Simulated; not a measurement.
Cost against result

Saddle point of C3H6O2, singlet (C₃H₆O₂ (COC(C)=O) → C₃H₆O₂ (C=C(O)OC); bonds formed: H1–O6; bonds broken: H1–C2), PBE0-D4/def2-TZVP structure:

H1  (1.313, -0.015, 1.426)
C2  (1.716, 0.755, 0.185)
C3  (0.400, 0.235, 0.191)
O4  (-0.393, 0.082, -0.831)
C5  (-1.583, -0.687, -0.626)
O6  (0.086, -0.195, 1.362)
H7  (2.292, 0.780, -0.732)
H8  (1.796, 1.660, 0.786)
H9  (-1.357, -1.587, -0.056)
H10  (-1.950, -0.935, -1.619)
H11  (-2.321, -0.092, -0.087)
(Å)

Barriers are electronic and count from the start structure reached by relaxing down the imaginary mode.

Basis: as named in each row; cores frozen in the correlated methods. B3LYP uses VWN-RPA correlation. Extrapolation: Hartree–Fock as exp(−7.88 √X), correlation as X^−2.97.

Times are rough, for one single point on 4 threads of a shared host (Oxide Virtual Turin-like).

The estimate by CCSD(T) at an estimated basis limit (MP2 extrapolated from triple and quadruple zeta, plus CCSD(T) − MP2 in triple zeta) is 3.212 eV.

```json
{"method": "HF", "basis": "STO-3G", "time (s)": "under 1", "barrier (eV)": "4.956", "method less estimate": "1.744"}
{"method": "PBE-D4", "basis": "STO-3G", "time (s)": "under 1", "barrier (eV)": "3.306", "method less estimate": "0.095"}
{"method": "SPW92", "basis": "def2-SVP", "time (s)": "under 1", "barrier (eV)": "2.607", "method less estimate": "-0.604"}
{"method": "B3LYP-D4", "basis": "6-31G", "time (s)": "under 1", "barrier (eV)": "3.500", "method less estimate": "0.289"}
{"method": "PBE0-D4", "basis": "def2-SVP", "time (s)": "under 1", "barrier (eV)": "3.083", "method less estimate": "-0.128"}
{"method": "PBE-D4", "basis": "def2-SVP", "time (s)": "1", "barrier (eV)": "2.847", "method less estimate": "-0.365"}
{"method": "SPW92", "basis": "def2-TZVPP", "time (s)": "2", "barrier (eV)": "2.623", "method less estimate": "-0.588"}
{"method": "BLYP-D4", "basis": "def2-TZVPP", "time (s)": "2", "barrier (eV)": "3.006", "method less estimate": "-0.206"}
{"method": "PBE0-D4", "basis": "def2-TZVPP", "time (s)": "2", "barrier (eV)": "3.060", "method less estimate": "-0.152"}
{"method": "B3LYP-D4", "basis": "def2-TZVPP", "time (s)": "2", "barrier (eV)": "3.158", "method less estimate": "-0.054"}
{"method": "PBE-D4", "basis": "def2-TZVPP", "time (s)": "2", "barrier (eV)": "2.855", "method less estimate": "-0.356"}
{"method": "BHLYP-D4", "basis": "def2-TZVPP", "time (s)": "3", "barrier (eV)": "3.402", "method less estimate": "0.190"}
{"method": "wB97M-V", "basis": "def2-SVP", "time (s)": "3", "barrier (eV)": "3.140", "method less estimate": "-0.072"}
{"method": "CAM-B3LYP-D4", "basis": "def2-TZVPP", "time (s)": "3", "barrier (eV)": "3.205", "method less estimate": "-0.006"}
{"method": "r2SCAN-D4", "basis": "def2-TZVPP", "time (s)": "3", "barrier (eV)": "3.034", "method less estimate": "-0.178"}
{"method": "r2SCAN0-D4", "basis": "def2-TZVPP", "time (s)": "4", "barrier (eV)": "3.162", "method less estimate": "-0.050"}
{"method": "RPA on PBE", "basis": "def2-TZVPP", "time (s)": "4", "barrier (eV)": "3.195", "method less estimate": "-0.017"}
{"method": "PBE-QIDH", "basis": "def2-TZVPP", "time (s)": "6", "barrier (eV)": "3.195", "method less estimate": "-0.017"}
{"method": "CCSD(T)", "basis": "def2-SVP", "time (s)": "6", "barrier (eV)": "3.385", "method less estimate": "0.173"}
{"method": "B2PLYP", "basis": "def2-TZVPP", "time (s)": "6", "barrier (eV)": "3.198", "method less estimate": "-0.014"}
{"method": "wB97X-V", "basis": "def2-TZVPP", "time (s)": "6", "barrier (eV)": "3.226", "method less estimate": "0.014"}
{"method": "wB97M-V", "basis": "def2-TZVPP", "time (s)": "7", "barrier (eV)": "3.140", "method less estimate": "-0.072"}
{"method": "B97M-V", "basis": "def2-TZVPP", "time (s)": "8", "barrier (eV)": "3.174", "method less estimate": "-0.038"}
{"method": "MP2", "basis": "def2-QZVPP", "time (s)": "22", "barrier (eV)": "3.160", "method less estimate": "-0.052"}
{"method": "CCSD(T)", "basis": "def2-TZVPP", "time (s)": "110", "barrier (eV)": "3.228", "method less estimate": "0.017"}
```

All methods are single points on the PBE0-D4 structures.

T1 diagnostic: at most 0.017.
